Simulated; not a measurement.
**CH₂B (doublet): trial inputs and their diagnosis at scale of all distances = 1.000**

2 inputs are run for CH₂B (doublet) as typed; the log has to tell whether the result can be used and what must change.

Computed with an electronic-structure code, Gaussian basis. Level: the settings change from run to run.

### 1 The geometry

The geometry derives from a PBE0/def2-TZVP stationary point (not a proven minimum). All distances are scaled together.

4 atoms, charge 0, spin multiplicity 2.

Atoms are counted from 1 here; the program's logs count them from 0.

Bond lengths: B1–C2 1.382 Å, C2–H3 1.086 Å, C2–H4 1.086 Å. Angles: B1–C2–H3 121.6°, B1–C2–H4 121.6°, H3–C2–H4 116.9°.

### 2 Attempt 1

Input file in.yaml:

```yaml
crystal:
  periodic: [false, false, false]
  atoms:
    - {symbol: B, position_ang: [0.000000, 0.000000, 0.826501]}
    - {symbol: C, position_ang: [0.000000, 0.000000, -0.555344]}
    - {symbol: H, position_ang: [0.000000, -0.925158, -1.123694]}
    - {symbol: H, position_ang: [0.000000, 0.925158, -1.123694]}
basis:
  gaussian: {orbitals: cc-pVDZ, point_charges: [{charge: 0.50, position_ang: [3.980, 0.102, -0.939]}]}
magnetization: {spin_polarized: false, initial_magnetization: 1}
correlation: {method: fic_mrcisd_q, electrons: valence, active_space: {window: {electrons: 3, orbitals: 3}, states: [{multiplicity: 3, weights: [-1, 1]}]}}
accuracy: high
scf: {lower_state_search: off}
```

Launch:

```
> dft run in.yaml --threads 1 --pin off --events-out ev --progress --plain --max-ram 2393MiB
```

What it wrote:

```text
Error: set 0 asks for 2 states and needs as many positive weights; it has [-1.0, 1.0]
```

It took 0.03 s on 1 thread of Arm Neoverse V1, shared host.

**Diagnosis.** The run was refused. The states' weights or spin are impossible. Fix: give positive weights and a multiplicity that fits.

### 3 Attempt 2

Input file in.yaml:

```yaml
crystal:
  periodic: [false, false, false]
  atoms:
    - {symbol: B, position_ang: [0.000000, 0.000000, 0.826501]}
    - {symbol: C, position_ang: [0.000000, 0.000000, -0.555344]}
    - {symbol: H, position_ang: [0.000000, -0.925158, -1.123694]}
    - {symbol: H, position_ang: [0.000000, 0.925158, -1.123694]}
basis:
  gaussian: {orbitals: "6-31++G**"}
magnetization: {spin_polarized: true, initial_magnetization: 2}
correlation: {method: bccd_t, electrons: valence}
output: {forces: true}
```

The command is unchanged.

What it wrote:

```text
Error: a molecule whose nuclei and cores have a total charge of 13 cannot have a net charge of 0 together with 2 unpaired electrons
```

Run time: 0.03 s. Hardware: 1 thread of Arm Neoverse V1, shared host.

**Diagnosis.** The run was refused. The number of unpaired electrons doesn't fit the electron count. To mend it, make charge and initial_magnetization agree.

### 4 Summary

```
attempt                     level    ended                                                            cause    time
      1     MRCISD+Q(3,3)/cc-pVDZ  refused                       the states' weights or spin are impossible  0.03 s
      2  BCCD(T) on UHF/6-31++G**  refused  the number of unpaired electrons doesn't fit the electron count  0.03 s
```

2 refused.
